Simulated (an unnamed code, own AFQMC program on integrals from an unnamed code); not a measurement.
# Atomization energy of C3H8Mg, singlet, worked out

```xyz
12

C    -1.3488    1.5968    0.7897
C    -0.7213    0.2604    1.1974
Mg    0.5300   -0.6825   -0.2260
C     1.7745   -1.6260   -1.6307
H    -1.9844    1.5034   -0.1076
H    -1.9893    2.0312    1.5793
H    -0.5883    2.3607    0.5533
H    -0.1386    0.3951    2.1289
H    -1.5208   -0.4536    1.4743
H     2.4740   -0.9189   -2.1106
H     1.1991   -2.1034   -2.4432
H     2.3908   -2.4183   -1.1706
```

Basis def2-TZVP. Noble-gas cores (and the filled d shells of Ga–Kr and In–Xe) are frozen. Integrals, coupled cluster, full CI and functionals: unnamed code; the random walks run on the same integrals in our own AFQMC program. The CISD trial takes its coefficients from CCSD amplitudes. Released means that phaseless walkers are propagated on without the constraint, phases kept. Error bars are statistical, one sigma.

Total energies in eV. CBS is CCSD(T) at the limit of def2-TZVPP/QZVPP (extrapolated itself); the highest rung of each member is named.

Cautions: C₃H₈Mg (singlet): the released value is read at 0.99 1/Eh, later times being too noisy (meV from the phaseless value at times in 1/Eh: -16 ± 10 at 0.24, -31 ± 12 at 0.51, -27 ± 8 at 0.99, -11 ± 25 at 1.50).

| member | count | CCSD(T)/def2-TZVP | highest rung in def2-TZVP | which | CCSD(T)/CBS |
| --- | --- | --- | --- | --- | --- |
| C (triplet) | +3 | -1028.0742 | -1028.0883 | FCI | -1028.3149 |
| Mg (singlet) | +1 | -5432.4634 | -5432.4634 | FCI | -5432.7579 |
| H (doublet) | +8 | -13.6005 | -13.6005 | FCI | -13.6059 |
| C₃H₈Mg, singlet | -1 | -8667.1445 | -8667.2201 ± 0.0079 | released AFQMC | -8669.7096 |

Q: Work out the best estimate of the atomization energy: the CCSD(T)/CBS difference plus the step from CCSD(T) to the highest rung.

A: Sums with the counts: CCSD(T)/CBS 43.1598 eV, highest rung 41.6878 eV, CCSD(T)/def2-TZVP 41.6545 eV. The step is 41.6878 − 41.6545 = 0.0333 eV, so the best estimate is 43.1598 + (0.0333) = 43.1931 eV = 996.1 kcal/mol, with sampling noise 0.008 eV. The basis set is worth 1.505 eV of it. Zero-point, core-correlation and spin–orbit terms aren't in it. Past Ne the Hartree–Fock part of each CBS total tends to overshoot, since the cores don't follow the formula; that largely cancels in the difference.

Best estimates are given only where the step beyond CCSD(T) is under 0.3 eV and no member's determinant is very poor (T1 over 0.05, or 0.07 for open shells, ⟨S²⟩ too high by 0.3, two states mixed), so the hardest cases are missing from such tables.

Each member of a difference takes its own highest rung, so a best estimate needn't equal the limit plus the step of one row. Released energies are given only where the last usable release times agree within the noise; a slower fall can still hide under it.

Time and hardware: inputs of 12 atoms, on AMD EPYC 7R13 (Zen 3). PBE/def2-TZVP in the unnamed code, 6 s on one thread; CCSD(T)/def2-TZVP in the unnamed code, 7.5 s on one NVIDIA H100 GPU, with one thread. The hosts and some GPUs were shared with other jobs. The unnamed code was a development build.
